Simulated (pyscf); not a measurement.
## Addition across a multiple bond or ene-type step: H₂O + [O=SnH]• → HO–SnH•–OH

Gas phase, doublet surface, charge 0. Bonds broken: O1–H5. Bonds formed: O1–Sn2, O3–H5. Optimised with ωB97X-D3(BJ)/def2-SVP in PySCF. Correlated levels are frozen-core, on RHF or UHF. ΔMP2 is the change of the MP2 total energy from the triple- to the quadruple-zeta basis.

Transition state (Å):

```xyz
6

O      0.5128    -0.6693     0.2500
Sn    -0.0872     1.4509     0.5814
O      1.0871     1.2632    -0.9887
H     -0.1178    -1.2818    -0.1516
H      1.0077     0.0087    -0.5667
H     -1.7675     1.3172     0.0596
```

One imaginary mode, 1357i cm⁻¹; descent along it reached the two sides named, in the forms told below.

```
bond    change  reactant side (Å)  saddle  product side
------  ------  -----------------  ------  ------------
O1–H5   breaks              0.985   1.171           3.0
O1–Sn2   forms              2.437   2.228         1.996
O3–H5    forms              1.951   1.326         0.966
```

Electronic energies relative to the separated reactants (kcal/mol):

```json
[
 {"level": "ωB97X-D3(BJ)/def2-TZVP", "barrier": "-10.8", "reaction energy": "-50.5", "reverse barrier": "39.7"},
 {"level": "PBE/def2-TZVP", "barrier": "-14.6", "reaction energy": "-44.0", "reverse barrier": "29.4"},
 {"level": "r²SCAN/def2-TZVP", "barrier": "-15.0", "reaction energy": "-48.6", "reverse barrier": "33.6"},
 {"level": "B3LYP-D3(BJ)/def2-TZVP", "barrier": "-10.2", "reaction energy": "-44.3", "reverse barrier": "34.2"},
 {"level": "PBE0-D3(BJ)/def2-TZVP", "barrier": "-12.8", "reaction energy": "-48.4", "reverse barrier": "35.6"},
 {"level": "M06-2X/def2-TZVP", "barrier": "-16.9", "reaction energy": "-58.1", "reverse barrier": "41.2"},
 {"level": "ωB97M-D3(BJ)/def2-TZVP", "barrier": "-9.7", "reaction energy": "-48.6", "reverse barrier": "38.9"},
 {"level": "HF/def2-TZVP", "barrier": "14.3", "reaction energy": "-31.9", "reverse barrier": "46.3"},
 {"level": "MP2/def2-QZVPP", "barrier": "-2.8", "reaction energy": "-59.8", "reverse barrier": "57.0"},
 {"level": "CCSD/def2-TZVPP", "barrier": "-4.2", "reaction energy": "-46.0", "reverse barrier": "41.8"},
 {"level": "CCSD(T)/def2-TZVPP", "barrier": "-7.6", "reaction energy": "-47.3", "reverse barrier": "39.7"},
 {"level": "CCSD(T)/def2-TZVPP + ΔMP2(QZVPP)", "barrier": "-8.2", "reaction energy": "-48.7", "reverse barrier": "40.5"}
]
```

With CCSD(T)/def2-TZVPP + ΔMP2(QZVPP) energies and thermal terms (ideal gas, 1 atm, RRHO with modes under 100 cm⁻¹ raised to 100, one conformer, R ln 2 for rigid chiral ones), in kcal/mol:

| T (K) | ΔH‡ | ΔG‡ | ΔH | ΔG |
|---|---|---|---|---|
| 298 | -9.4 | 1.2 | -47.1 | -37.6 |
| 600 | -9.4 | 12.0 | -46.3 | -28.2 |
| 900 | -8.8 | 22.6 | -45.1 | -19.4 |
| 1200 | -8.0 | 32.9 | -44.0 | -11.1 |

On the reactant side the descent ends in an adduct with a O–Sn contact, 15.4 kcal/mol under the separated species and 4.6 kcal/mol under the saddle at ωB97X-D3(BJ)/def2-TZVP. At ωB97X-D3(BJ), PBE, r²SCAN, B3LYP-D3(BJ), PBE0-D3(BJ), M06-2X, ωB97M-D3(BJ), MP2, CCSD and CCSD(T) the saddle lies under the separated reactants, which points to a path from their complex (located at ωB97X-D3(BJ) alone). All levels are single points on the ωB97X-D3(BJ) geometries; their own saddles were not sought. What is counted as formed (O–Sn) is already present as a longer contact in the reactant adduct; forming that adduct is a step of its own. This is the saddle that the search found; another between the same sides may lie lower. The CCSD(T) − MP2 part came from the unnamed code, without density fitting, on the same reference. An open-shell T1 diagnostic exceeds 0.045. The frozen core leaves the outer d or s,p core shells of the metals and heavy elements correlated in the MP2 and CC values, and def2-TZVPP describes them poorly, which can shift differences by a few kcal/mol. Elements past Kr carry the def2 core potentials, without spin-orbit coupling.
